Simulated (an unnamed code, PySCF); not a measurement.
Species: C$_{4}$H$_{9}$O, net charge 0, doublet state. SMILES: CC(C)[CH]O
Geometry: optimised at B3LYP-D3(BJ)/def2-TZVP (unnamed code).

Wanted: enthalpy of formation at 298 K, in kcal/mol. Terms: UHF or UKS for open shells; 6-31G* and kin with 6d, 5d where marked; frozen cores in correlated levels; dispersion terms only where a functional's name holds one; no spin-orbit coupling; non-relativistic. CBS marks a two-point X^-3 extrapolation of the correlation energy; Hartree-Fock from the larger set. Ab initio and DFT rows: single points at B3LYP-D3(BJ) geometries (unnamed code), with unscaled harmonic terms from B3LYP/6-31G* at its own minima, enthalpies of formation by atomisation with measured atoms.

| species | coefficient | E at M06-2X/6-31G* (5d) (PySCF), Eh | E at B3LYP/def2-TZVPD (unnamed code), Eh | H(298 K) - E, kcal/mol |
|---|---|---|---|---|
| CC(C)[CH]O | +1 | -232.87879 | -233.10935 | 82.41 |
| C atom | -4 | -37.82757 | -37.85953 | - |
| H atom | -9 | -0.49667 | -0.50215 | - |
| O atom | -1 | -75.03133 | -75.09698 | - |

The atoms take no thermal term, since their enthalpies of formation at 0 K are used: the result is the sum of coefficient times E, plus the molecule's thermal term, plus number times (enthalpy of formation minus H(298) - H(0)) over the atoms. Measured values of the atoms (G2/97 table in ASE), kcal/mol:

```tsv
atom	number	enthalpy of formation of the gas at 0 K	H(298) - H(0) of the element's standard state
C	4	169.98	0.25
H	9	51.63	1.01
O	1	58.99	1.04
```

Coupled cluster (unnamed code) is a level with limits of its own, used here on species with T1 under 0.025 (0.045 for open shells) and stable references: CCSD(T)/CBS(cc-pVTZ,cc-pVQZ). Value to compare with, CCSD(T)/CBS(cc-pVTZ,cc-pVQZ) (unnamed code): -21.4 kcal/mol. 1 Eh = 627.5095 kcal/mol.

**Question.** Compute it at each level from the table, and compare with CCSD(T)/CBS(cc-pVTZ,cc-pVQZ) (unnamed code).

**Answer.** 
- M06-2X/6-31G* (5d): the sum of coefficient times E is -2.06715 Eh, or -1297.16 kcal/mol; the thermal terms add 82.41; the atoms' measured terms add 1192.45. Result: -22.3 kcal/mol. Its difference against CCSD(T)/CBS(cc-pVTZ,cc-pVQZ) (unnamed code) is -0.9 kcal/mol.
- B3LYP/def2-TZVPD: the sum of coefficient times E is -2.05490 Eh, or -1289.47 kcal/mol; the thermal terms add 82.41; the atoms' measured terms add 1192.45. Result: -14.6 kcal/mol. Its difference against CCSD(T)/CBS(cc-pVTZ,cc-pVQZ) (unnamed code) is 6.8 kcal/mol.
